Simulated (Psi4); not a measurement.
**NH2 (SMILES [NH2]): UPBE/6-31G(d) (spherical functions, sweep point 4)**

What is the vertical electron affinity of NH2 at UPBE/6-31G* (spherical functions, sweep point 4)? 

The calculation is run with Psi4 1.11.

4 further runs of the same task are left out: 4 set aside as unsound or not needed.

## (1) The molecule

NH2 has 3 atoms, charge 0, and is taken as a doublet. As SMILES, `[NH2]`. The coordinates come from a GFN2-xTB relaxation.

Bond lengths: N1–H2 1.014 Å, N1–H3 1.014 Å. Angles: H2–N1–H3 110.0°.

## (2) The energy at UPBE/6-31G(d) (spherical functions, sweep point 4)

calc.in reads:

```
memory 1600 MB

molecule molecule1 {
  0 2
  N      0.58048607    -0.34432700     0.28618012
  H      0.29400359     1.55006675     0.33030523
  H     -0.87448966    -1.20572086    -0.61646646
  units au
  symmetry c1
}

set {
  reference            uks
  puream               true
  scf_type             pk
  dft_radial_points    50
  dft_spherical_points 194
  maxiter              100
}

e_tot, wfn = energy("pbe/6-31G*", return_wfn=True)
```

Run with:

```sh
$ psi4 calc.in calc.out -n 1
```

calc.out:

```text
[...]
  Running in c1 symmetry.
[...]
  Nuclear repulsion =    7.623248643408305
[...]
  Multiplicity = 2
[...]
  Nalpha       = 5
  Nbeta        = 4
[...]
    Number of basis functions: 18
[...]
   @UKS iter   1:   -55.67268500388892   -2.21807e-01   2.79072e-02 DIIS/ADIIS
[...]
   @UKS iter   8:   -55.79281628204476   -2.78710e-10   1.42052e-07 DIIS
[...]
   @S^2 Observed:                7.524086384E-01
[...]
    Orbital Energies [Eh]
    ---------------------
    Alpha Occupied:
       1A    -14.010101     2A     -0.770302     3A     -0.432180
       4A     -0.253392     5A     -0.250845
    Alpha Virtual:
       6A      0.061161     7A      0.134588     8A      0.612264
       9A      0.664821    10A      0.673299    11A      0.750974
      12A      0.850018    13A      1.037079    14A      1.572476
      15A      1.611967    16A      1.614263    17A      2.040726
      18A      2.315629
    Beta Occupied:
[...]
  @UKS Final Energy:   -55.79281628204476
   => Energetics <=
    Nuclear Repulsion Energy =              7.6232486434083047
    One-Electron Energy =                 -90.3553331581713337
    Two-Electron Energy =                  34.4794660005021427
    DFT Exchange-Correlation Energy =      -7.5401977677838712
    Empirical Dispersion Energy =           0.0000000000000000
    VV10 Nonlocal Energy =                  0.0000000000000000
    Total Energy =                        -55.7928162820447611
[...]
 Multipole Moments:
 ------------------------------------------------------------------------------------
     Multipole            Electronic (a.u.)      Nuclear  (a.u.)        Total (a.u.)
 ------------------------------------------------------------------------------------
 L = 1.  Multiply by 2.5417464519 to convert [e a0] to [Debye]
 Dipole X            :          0.1738021           -0.8411302           -0.6673281
 Dipole Y            :         -0.0928965            0.4500467            0.3571502
 Dipole Z            :          0.0000000            0.0000000            0.0000000
 Magnitude           :                                                    0.7568904
[...]
```

Wall time 1.4 s (1 thread of Intel Xeon 6975P-C (Granite Rapids), shared host); peak memory 0.2 GiB.

## (3) The singlet anion

calc.dat reads:

```
memory 1600 MB

molecule system {
  -1 1
  N      0.58048607    -0.34432700     0.28618012
  H      0.29400359     1.55006675     0.33030523
  H     -0.87448966    -1.20572086    -0.61646646
  units au
  symmetry c1
}

set {
  puream true
  scf_type pk
  dft_radial_points 50
  dft_spherical_points 194
}

result, w = energy('pbe/6-31G*', return_wfn=True)
```

Run with:

```sh
$ psi4 -n 1 calc.dat calc.out
```

calc.out:

```text
Psi4 1.11 release

   => Loading Basis Set <=

    Name: 6-31G*
    Role: ORBITAL
    Keyword: BASIS

         ---------------------------------------------------------
                                   SCF
                              RKS Reference
                        1 Threads,   1525 MiB Core
         ---------------------------------------------------------

  ==> Geometry <==

    Molecular point group: c1
    Full point group: Cs

    Geometry (in Bohr), charge = -1, multiplicity = 1:

       Center              X                  Y                   Z               Mass
    ------------   -----------------  -----------------  -----------------  -----------------
         N            0.122002821358    -0.065277616019    -0.000000000000    14.003074004430
         H           -0.106836711053     1.837451840610     0.000000000000     1.007825032230
         H           -1.588313222312    -0.930461779122     0.000000000000     1.007825032230

  Running in c1 symmetry.

  Rotational constants: A =     28.25422  B =     12.12085  C =      8.48210 [cm^-1]
  Rotational constants: A = 847040.16231  B = 363374.01474  C = 254286.83029 [MHz]
  Nuclear repulsion =    7.623248643408305

  Charge       = -1
  Multiplicity = 1
  Electrons    = 10
  Nalpha       = 5
  Nbeta        = 5

  ==> Algorithm <==

  SCF Algorithm Type is PK.
  DIIS enabled.
  MOM disabled.
  Fractional occupation disabled.
  Guess Type is SAD.
  Energy threshold   = 1.00e-06
  Density threshold  = 1.00e-06
  Integral threshold = 1.00e-12

  ==> Primary Basis <==

  Basis Set: 6-31G*
    Blend: 6-31G*
    Number of shells: 10
    Number of basis functions: 18
    Number of Cartesian functions: 19
    Spherical Harmonics?: true
    Max angular momentum: 2

  ==> DFT Potential <==

   => LibXC <=

    Version 7.1.2

   => Composite Functional: PBE <=

    PBE GGA Exchange-Correlation Functional

    Deriv               =              1
    GGA                 =           TRUE
    Meta                =          FALSE

    Exchange Hybrid     =          FALSE
    MP2 Hybrid          =          FALSE

   => Exchange Functionals <=

    1.0000     XC_GGA_X_PBE

   => Correlation Functionals <=

    1.0000     XC_GGA_C_PBE

   => LibXC Density Thresholds  <==

    XC_GGA_C_PBE:  1.00E-12
    XC_GGA_X_PBE:  1.00E-15

   => Molecular Quadrature <=

    Radial Scheme          =       TREUTLER
    Pruning Scheme         =           NONE
    Nuclear Scheme         =       TREUTLER

    Blocking Scheme        =         OCTREE
    BS radius alpha        =              1
    Pruning alpha          =              1
    Radial Points          =             50
    Spherical Points       =            194
    Total Points           =          28541
    Total Blocks           =            273
    Max Points             =            255
    Max Functions          =             18
    Weights Tolerance      =       1.00E-15

  ==> Integral Setup <==

  Using in-core PK algorithm.
   Calculation information:
      Number of atoms:                   3
      Number of AO shells:              10
      Number of primitives:             23
      Number of atomic orbitals:        19
      Number of basis functions:        18

      Integral cutoff                 1.00e-12
      Number of threads:                 1

  Performing in-core PK
  Using 29412 doubles for integral storage.
  We computed 1540 shell quartets total.
  Whereas there are 1540 unique shell quartets.

  ==> DiskJK: Disk-Based J/K Matrices <==

    J tasked:                  Yes
    K tasked:                   No
    wK tasked:                  No
    Memory [MiB]:             1128
    Schwarz Cutoff:          1E-12

  Cached 100.0% of DFT collocation blocks in 0.015 [GiB].

  Minimum eigenvalue in the overlap matrix is 4.7679508603E-02.
  Reciprocal condition number of the overlap matrix is 1.3823189159E-02.
    Using symmetric orthogonalization.

  ==> Pre-Iterations <==

  SCF Guess: Superposition of Atomic Densities via on-the-fly atomic UHF (no occupation information).

   -------------------------
    Irrep   Nso     Nmo
   -------------------------
     A         18      18
   -------------------------
    Total      18      18
   -------------------------

  ==> Iterations <==

                        Total Energy        Delta E     RMS |[F,P]|

   @RKS iter SAD:   -55.45087779905126   -5.54509e+01   0.00000e+00
   @RKS iter   1:   -55.30462007693205    1.46258e-01   5.49926e-02 DIIS/ADIIS
   @RKS iter   2:   -54.45908180512115    8.45538e-01   7.75795e-02 DIIS/ADIIS
   @RKS iter   3:   -55.72842998613930   -1.26935e+00   1.40202e-02 DIIS/ADIIS
   @RKS iter   4:   -55.75521717790821   -2.67872e-02   1.88275e-03 DIIS/ADIIS
   @RKS iter   5:   -55.75569217816516   -4.75000e-04   4.10857e-04 DIIS/ADIIS
   @RKS iter   6:   -55.75571795594934   -2.57778e-05   3.81761e-05 DIIS
   @RKS iter   7:   -55.75571816164519   -2.05696e-07   4.28691e-06 DIIS
   @RKS iter   8:   -55.75571816444079   -2.79559e-09   2.00522e-07 DIIS
  Energy and wave function converged.

  ==> Post-Iterations <==

   Electrons on quadrature grid:
      Ntotal   =   10.0000048519 ; deviation = 4.852e-06

    Orbital Energies [Eh]
    ---------------------

    Doubly Occupied:

       1A    -13.555562     2A     -0.336158     3A     -0.038552
       4A      0.153326     5A      0.220246

    Virtual:

       6A      0.365262     7A      0.443362     8A      1.011606
       9A      1.030757    10A      1.040974    11A      1.132601
      12A      1.219030    13A      1.423859    14A      2.038581
      15A      2.040886    16A      2.078448    17A      2.485721
      18A      2.718248

    Final Occupation by Irrep:
              A
    DOCC [     5 ]
    NA   [     5 ]
    NB   [     5 ]

  @RKS Final Energy:   -55.75571816444079

   => Energetics <=

    Nuclear Repulsion Energy =              7.6232486434083047
    One-Electron Energy =                 -94.0389525331737701
    Two-Electron Energy =                  38.5071039366343157
    DFT Exchange-Correlation Energy =      -7.8471182113096365
    Empirical Dispersion Energy =           0.0000000000000000
    VV10 Nonlocal Energy =                  0.0000000000000000
    Total Energy =                        -55.7557181644407862

Computation Completed

Properties will be evaluated at   0.000000,   0.000000,   0.000000 [a0]

Properties computed using the SCF density matrix

 Multipole Moments:

 ------------------------------------------------------------------------------------
     Multipole            Electronic (a.u.)      Nuclear  (a.u.)        Total (a.u.)
 ------------------------------------------------------------------------------------

 L = 1.  Multiply by 2.5417464519 to convert [e a0] to [Debye]
 Dipole X            :          0.3830897           -0.8411302           -0.4580405
 Dipole Y            :         -0.2047987            0.4500467            0.2452481
 Dipole Z            :         -0.0000000            0.0000000           -0.0000000
 Magnitude           :                                                    0.5195649

 ------------------------------------------------------------------------------------

	total time  =          1 seconds =       0.02 minutes

    Psi4 run time: 0:00:00.68
```

Wall time 1.5 s (1 thread of Intel Xeon 6975P-C (Granite Rapids), shared host); peak memory 0.21 GiB.

## (4) Summary of results

At UPBE/6-31G* (spherical functions, sweep point 4):

| quantity | value |
| --- | --- |
| doublet NH2: total energy | -55.79282 Eh |
| doublet NH2: dipole moment | 1.92 D |
| doublet NH2: HOMO energy (highest over α and β) | -6.22 eV |
| doublet NH2: LUMO energy (lowest over α and β) | -3.76 eV |
| doublet NH2: ⟨S²⟩ | 0.752 |
| singlet anion: total energy | -55.75572 Eh |
| singlet anion: HOMO energy | 5.99 eV |
| singlet anion: LUMO energy | 9.94 eV |
| singlet anion: HOMO–LUMO gap (to an unbound level, set by the basis) | 3.95 eV |
| vertical electron affinity (to the singlet anion) | -1.009 eV |

**Reading.** The anion lies 1.01 eV (97 kJ/mol) above the neutral: the electron isn't bound at this level, and such a value depends on the basis. Without diffuse functions anions come out too high. The HOMO (singlet anion) lies at positive energy, 5.99 eV, as semi-local functionals often give for anions; only total energies tell whether the electron is bound.
